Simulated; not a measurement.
Species: CN, charge 1, singlet. A triplet may lie lower; no result for it is given here. CN+ (parent SMILES N#[C], singlet).
B3LYP-D3(BJ)/def2-TZVP minimum from the program:
```xyz
2

C      0.0000     0.0000    -0.6312
N      0.0000     0.0000     0.5411
```
Charge +1, spin multiplicity 1.

Total energies in aug-cc-pVQZ, 8 correlated electrons, 2 frozen orbitals. UHF or UKS for unpaired electrons; spin-orbit terms are left out. Correlated methods leave the cores frozen. No relativity. The T1 diagnostic of CN+ (parent SMILES [C]#N, singlet) is 0.071 from the CCSD amplitudes and 0.075 from the CCSDT ones. The restricted determinant of CN+ (parent SMILES [C]#N, singlet) is unstable towards broken spin symmetry. It is also not the lowest restricted one: the HF row and all correlated rows use a saddle point at -91.64681 Eh, while another restricted determinant lies at -91.66354 Eh.

| method | program | energy (Eh) | minus CCSDT(Q) (mEh) |
|---|---|---|---|
| HF | unnamed code | -91.64681 | 439.94 |
| MP2 | unnamed code | -92.06226 | 24.48 |
| CCSD | unnamed code | -92.04455 | 42.20 |
| CCSD(T) | unnamed code | -92.08664 | 0.11 |
| CCSDT(Q) | unnamed code | -92.08674 | 0.00 |

Rough core times of the program's runs on a shared machine: CCSD(T) 30 s, CCSDT(Q) 6 min.
